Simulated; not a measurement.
Born–Oppenheimer molecular dynamics of H$_{7}$NOSi (10 atoms, charge 0, multiplicity 1). It starts at the highest image of a converged band. Of that band: Neighbouring images differ by up to 1.6 eV, so the band resolves the path poorly. A vibrational analysis at the climbing image gives one clearly imaginary mode, 1333i cm⁻¹: a first-order saddle point.

Theory: RKS PBE0-D4/def2-SVP.

```
ensemble                      : NVE (velocity Verlet)
time step                     : 0.5 fs
steps asked                   : 200
starting velocities drawn for : 300 K
seed                          : 7027
```

First frame:

```xyz
10
Properties=species:S:1:pos:R:3
Si -0.234 -0.551 0.084
O 1.486 0.276 0.025
H 0.189 -1.795 -0.616
H -1.450 -0.864 0.911
N -0.925 0.766 -0.810
H 1.306 -0.274 1.091
H 0.628 -0.844 1.635
H 1.410 1.235 0.138
H -0.476 1.195 -1.611
H -1.933 0.857 -0.847
```

(1) How far do the bonds stretch over the last three quarters of this one trajectory? (Pairs bonded in most of those frames.)

Answers

(1) 
| bond | mean (Å) | spread (Å) | shortest | longest |
| --- | --- | --- | --- | --- |
| Si1–O2 | 1.702 | 0.116 | 1.52 | 1.86 |
| Si1–H3 | 1.494 | 0.013 | 1.47 | 1.52 |
| Si1–H4 | 1.500 | 0.009 | 1.48 | 1.52 |
| Si1–N5 | 1.731 | 0.036 | 1.65 | 1.81 |
| O2–H8 | 0.963 | 0.008 | 0.95 | 0.98 |
| N5–H9 | 1.015 | 0.007 | 1.00 | 1.03 |
| N5–H10 | 1.016 | 0.013 | 1.00 | 1.04 |
| H6–H7 | 0.763 | 0.026 | 0.73 | 0.80 |

Mean temperature of the second half: 1749 K. The conserved energy stayed within 0.11 meV per atom of its start (net change -0.036 meV per atom), so the integration is sound. The kinetic energy rose, since the run started high on the potential surface and went downhill. It ends in pieces (H2 + H5NOSi), so much of that is their flight and rotation, not heat. A run of 0.1 ps of so small a system gives no equilibrium averages. The orbitals stay closed-shell, which can raise the energy where a bond breaks towards radicals; this wasn't checked here.

Time of the run: 4.6 min on 2 threads of Intel(R) Xeon(R) Platinum 8488C (Sapphire Rapids), on a shared host, peak memory 0.18 GiB.
